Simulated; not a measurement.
A run for the program: R-CCSD(T)/aug-cc-pVTZ on hydrogen isocyanide (SMILES [C-]#[NH+]) with ghost functions.

Input:
```yaml
crystal:
  periodic: [false, false, false]
  atoms:
    - {symbol: C, position_ang: [-0.21658715, 0.39363787, -1.13054421]}
    - {symbol: N, position_ang: [-0.11584127, 0.33019047, 0.02627859]}
    - {symbol: H, position_ang: [-0.02787827, 0.27470161, 1.03611601]}
basis:
  gaussian:
    orbitals: aug-cc-pVTZ
    ghost_atoms:
      - {symbol: C, position_ang: [0.14902846, 0.16358149, 3.07874183]}
      - {symbol: N, position_ang: [0.24920382, 0.10131520, 4.23130921]}
      - {symbol: H, position_ang: [0.33563139, 0.04763784, 5.22473175]}
magnetization: {spin_polarized: false}
correlation: {method: ccsd_t, electrons: outside_noble_gas}
scf: {lower_state_search: off}
```

Program output:

```
Functional definition: HF
[...]
these checks for a lower state are left out or cut short: stability, starts, cluster_reference, orbital_swaps, neighbouring_geometries, increment
integrals: 1.23 GiB planned
1353 factors; integrals over basis functions are off by at most 1.3e-3 eV
mean field: 0.54 GiB planned
mean field evaluation 1: about -2526.5281 eV, gradient 2.5e1 eV
mean field evaluation 2: about -2526.5310 eV, gradient 2.5e1 eV
mean field evaluation 4: about -2527.7297 eV, gradient 3.3e0 eV
mean field evaluation 8: about -2527.7581 eV, gradient 9.8e-5 eV
mean field -2527.75811288 eV, -92.8933972723 hartree, gradient 8.2e-7 eV, S^2 0.000000; 0 other end points of the search recorded, 0 dependent functions left out
2 core orbitals not correlated
reference -2527.75811288 eV, -92.8933972723 hartree; 5, 5 occupied and 223, 223 virtual orbitals, 1353 factors
second order -9.19370168 eV of doubles, -0.00000000 eV of singles
coupled cluster: 1.40 GiB planned
cycle   1  -9.07291893 eV  change    1.2e-1 eV  update   7.9e-2
cycle   2  -9.35496299 eV  change   -2.8e-1 eV  update   2.5e-2
cycle   3  -9.42863982 eV  change   -7.4e-2 eV  update   1.3e-2
cycle   4  -9.42105104 eV  change    7.6e-3 eV  update   3.0e-3
cycle   5  -9.42227586 eV  change   -1.2e-3 eV  update   1.2e-3
cycle   6  -9.42241521 eV  change   -1.4e-4 eV  update   3.4e-4
cycle   7  -9.42224684 eV  change    1.7e-4 eV  update   1.0e-4
cycle   8  -9.42224184 eV  change    5.0e-6 eV  update   4.3e-5
cycle   9  -9.42223598 eV  change    5.9e-6 eV  update   1.4e-5
cycle  10  -9.42222510 eV  change    1.1e-5 eV  update   4.6e-6
perturbative correction -0.48577525 eV, -0.0178519113 hartree
Total energy: -2537.66611323 eV, -93.2575095692 hartree
Checks for a lower state left out: stability, starts, cluster_reference, orbital_swaps, neighbouring_geometries, increment
```

The calculation finished and met its thresholds.

Cost: very roughly 6 core-minutes.
